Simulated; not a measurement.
The C1–H2 bond of CH2 (SMILES [CH2]) is stretched (multiplicity 3, the rest rigid).
Geometry at rest (charge 0, multiplicity 3):
```xyz
3

C     -0.00036     0.10309     0.00000
H     -0.99519    -0.31276     0.00000
H      0.99735    -0.30579     0.00000
```

Correlated levels freeze the cores.

Programs: an electronic-structure code (Gaussian orbitals). Values without a source in brackets are computed.

FIC-MRCISD+Q on CASSCF(4,4)/cc-pVTZ, total energies (hartree):

```csv
R (Å),CASSCF,MRCISD,weight c² of the reference
1.078,-38.949466,-39.071777,0.95508
1.887,-38.840799,-38.950493,0.95358
3.450,-38.798927,-38.905260,0.95671
```

Problem. Add the Davidson correction (E_MRCISD − E_CASSCF)(1 − c²)/c² and give the energies above the first point at the three levels.

Solution. 
Corrections (hartree): -0.005753, -0.005340, -0.004812. Above the first point (kcal/mol):
- R = 1.887 Å: CASSCF 68.2, MRCISD 76.1, with the correction 76.4
- R = 3.450 Å: CASSCF 94.5, MRCISD 104.5, with the correction 105.1

The program is an electronic-structure code.
